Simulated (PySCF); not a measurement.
# C2HCl3 (trichloroethylene): levels of theory compared

We compute a comparison of 6 runs (HF/3-21G, HF/def2-SVP, B3LYP/6-31G*, PBE0/def2-SVP, wB97X/cc-pVTZ, CCSD/STO-3G) of C2HCl3 (trichloroethylene). 

The results are computed with PySCF 2.14.0.

### 1 The structure to begin with

C2HCl3: 6 atoms, total charge 0, spin state singlet. As SMILES, `ClC=C(Cl)Cl`. The shape is that of a PBE0-D4/def2-TZVP optimisation.

Bond lengths: Cl1–C2 1.701 Å, C2–C3 1.329 Å, C3–Cl4 1.702 Å, C3–Cl5 1.714 Å, C2–H6 1.081 Å. Angles: Cl1–C2–C3 123.8°, C2–C3–Cl4 124.1°, C2–C3–Cl5 120.1°, Cl4–C3–Cl5 115.8°, Cl1–C2–H6 115.6°, C3–C2–H6 120.6°.

### 2 Energy and forces at HF/3-21G (run 1)

input.py

```python
from pyscf import gto

system = gto.M(
    atom='''
Cl  -0.086050  -1.850510   1.071670
C    0.267110  -0.248280   0.621290
C   -0.168550   0.318890  -0.498910
Cl  -1.143180  -0.468680  -1.650530
Cl   0.246250   1.942420  -0.857320
H    0.884420   0.306170   1.313800
''',
    spin=0,
    max_memory=1860,
    charge=0,
    verbose=4,
    basis='3-21g',
)

mf = system.RHF()
mf.conv_tol = 1e-10
mf.kernel()
if not mf.converged:
    mf = mf.newton().run(mf.mo_coeff, mf.mo_occ)

e_final = mf.e_tot
print('Final energy', e_final)
grad = mf.nuc_grad_method().kernel()
mf.analyze()
```

Run with:

```console
$ OMP_NUM_THREADS=1 python input.py
```

The log of the run:

```text
PySCF version 2.14.0

[... 81 lines left out ...]
Two-electron Coulomb Energy =          961.967824678001534
[... 13 lines left out ...]
MO #11  energy= -8.00021086403668  occ= 2
[... 11 lines left out ...]
MO #23  energy= -0.697867012545508 occ= 2
[... 11 lines left out ...]
MO #35  energy= 0.172628996998896  occ= 0
[... 11 lines left out ...]
MO #47  energy= 0.782025144215982  occ= 0
[... 11 lines left out ...]
MO #59  energy= 1.97332661444058   occ= 0
[... 68 lines left out ...]
Dipole moment(X, Y, Z, Debye):  0.78604,  0.54037,  0.99087
```

Run time: 3.3 s. Hardware: 1 thread of Intel Xeon at 2.70GHz, shared host; peak memory 0.13 GiB.

### 3 Energy and gradient at HF/def2-SVP (run 2)

input.py

```python
from pyscf import gto, scf

mol = gto.Mole()
mol.atom = [
    ('Cl', (-0.086050, -1.850510, 1.071670)),
    ('C', (0.267110, -0.248280, 0.621290)),
    ('C', (-0.168550, 0.318890, -0.498910)),
    ('Cl', (-1.143180, -0.468680, -1.650530)),
    ('Cl', (0.246250, 1.942420, -0.857320)),
    ('H', (0.884420, 0.306170, 1.313800)),
]
mol.max_memory = 1860
mol.verbose = 3
mol.basis = 'def2-svp'
mol.build()

mf = scf.RHF(mol)
mf.conv_tol = 1e-10
mf.kernel()
if not mf.converged:
    mf = mf.newton().run(mf.mo_coeff, mf.mo_occ)

e_tot = mf.e_tot
print('Final energy', e_tot)
grad = mf.nuc_grad_method().kernel()
dip = mf.dip_moment()
pop, q = mf.mulliken_pop()
```

Run with:

```console
$ OMP_NUM_THREADS=1 python input.py
```

The log of the run:

```text
converged SCF energy = -1454.27135351436
Final energy -1454.2713535143625
[... 9 lines left out ...]
Dipole moment(X, Y, Z, Debye):  0.59564,  0.48988,  0.69788
[... 94 lines left out ...]
charge of    5H =      0.10333
```

Wall time 12 s (1 thread of Intel Xeon at 2.70GHz, shared host); peak memory 0.17 GiB.

Runs 3 to 5 aren't shown in full; the table further down has their settings and results.

### 4 A single-point energy at CCSD/STO-3G (run 6)

start.xyz

```xyz
6

Cl    -0.086050    -1.850510     1.071670
C      0.267110    -0.248280     0.621290
C     -0.168550     0.318890    -0.498910
Cl    -1.143180    -0.468680    -1.650530
Cl     0.246250     1.942420    -0.857320
H      0.884420     0.306170     1.313800
```

job.py

```python
from pyscf import gto, cc

molecule = gto.M(
    atom='start.xyz',
    basis='sto-3g',
    max_memory=1860,
    charge=0,
    verbose=3,
)

calc0 = molecule.RHF()
calc0.conv_tol = 1e-10
calc0.kernel()
if not calc0.converged:
    calc0 = calc0.newton().run(calc0.mo_coeff, calc0.mo_occ)

mycc = cc.CCSD(calc0, frozen=17)
mycc.kernel()
etot = mycc.e_tot
print('Final energy', etot)
dip = calc0.dip_moment()
pop, q = calc0.mulliken_pop()
```

Run with:

```console
$ OMP_NUM_THREADS=1 python job.py
```

The log of the run:

```text
converged SCF energy = -1439.05959662754
E(CCSD) = -1439.23815527103  E_corr = -0.1785586434935663
Final energy -1439.2381552710297
Dipole moment(X, Y, Z, Debye):  0.86466,  0.65244,  1.05176
 ** Mulliken pop  **
pop of  0 Cl 1s           1.99997
pop of  0 Cl 2s           1.99877
pop of  0 Cl 3s           1.94880
pop of  0 Cl 2px          1.99893
pop of  0 Cl 2py          1.98912
pop of  0 Cl 2pz          1.99875
pop of  0 Cl 3px          1.92977
pop of  0 Cl 3py          1.28377
pop of  0 Cl 3pz          1.91929
pop of  1 C 1s            1.99299
pop of  1 C 2s            1.15230
pop of  1 C 2px           1.02882
pop of  1 C 2py           0.85089
pop of  1 C 2pz           0.99192
pop of  2 C 1s            1.99307
pop of  2 C 2s            1.15607
pop of  2 C 2px           1.00622
pop of  2 C 2py           0.83513
pop of  2 C 2pz           0.95332
pop of  3 Cl 1s           1.99997
pop of  3 Cl 2s           1.99880
pop of  3 Cl 3s           1.94930
pop of  3 Cl 2px          1.99550
pop of  3 Cl 2py          1.99699
pop of  3 Cl 2pz          1.99411
pop of  3 Cl 3px          1.69977
pop of  3 Cl 3py          1.79951
pop of  3 Cl 3pz          1.61036
pop of  4 Cl 1s           1.99997
pop of  4 Cl 2s           1.99882
pop of  4 Cl 3s           1.95075
pop of  4 Cl 2px          1.99877
pop of  4 Cl 2py          1.98891
pop of  4 Cl 2pz          1.99911
pop of  4 Cl 3px          1.91757
pop of  4 Cl 3py          1.26079
pop of  4 Cl 3pz          1.94224
pop of  5 H 1s            0.87087
 ** Mulliken atomic charges  **
charge of    0Cl =     -0.06719
charge of    1C =     -0.01692
charge of    2C =      0.05619
charge of    3Cl =     -0.04429
charge of    4Cl =     -0.05693
charge of    5H =      0.12913
```

Run time: 1.6 s. Hardware: 1 thread of Intel Xeon at 2.70GHz, shared host; peak memory 0.12 GiB.

### 5 Overview of the runs

```
run                               level  integration grid      task   energy (Eh)  dipole moment (D) of the reference  HOMO energy (eV)  LUMO energy (eV)  wall time
  1                            HF/3-21G                 –  gradient  -1447.706416                                1.38            -10.28              3.19      3.3 s
  2                         HF/def2-SVP                 –  gradient  -1454.271354                                1.04             -9.86              3.32       12 s
  3  B3LYP/6-31G* (spherical functions)                 5  gradient  -1457.352631                                0.91             -7.00             -0.70       39 s
  4                       PBE0/def2-SVP                 5  gradient  -1456.342810                                0.81             -7.19             -0.55       49 s
  5                       wB97X/cc-pVTZ                 5  gradient  -1457.438731                                0.90             -9.62              1.37    6.2 min
  6                         CCSD/STO-3G                 –    energy  -1439.238155                                1.51             -8.99              6.16      1.6 s
```

### 6 Results

```
                                           quantity           value
                                run 6: total energy  -1439.23816 Eh
        run 6: dipole moment (Hartree–Fock density)          1.51 D
         run 6: HOMO energy (Hartree–Fock orbitals)        -8.99 eV
         run 6: LUMO energy (Hartree–Fock orbitals)         6.16 eV
       run 6: HOMO–LUMO gap (Hartree–Fock orbitals)        15.15 eV
run 6: correlation energy (17 core orbitals frozen)      -178.6 mEh
                               run 6: T1 diagnostic           0.005
```

Over runs 1, 2, 3, 4, 5 the dipole moment (its size) runs from 0.81 D (PBE0/def2-SVP) to 1.38 D (HF/3-21G). The two ends differ in method and basis. Over runs 1, 2, 3, 4, 5 the HOMO–LUMO gap runs from 6.30 eV (B3LYP/6-31G*) to 13.46 eV (HF/3-21G). Totals of different functionals can't be ranked against each other. In run 6 the basis is minimal, so the values are rough. All runs together took 7.9 min, the longest 6.2 min.
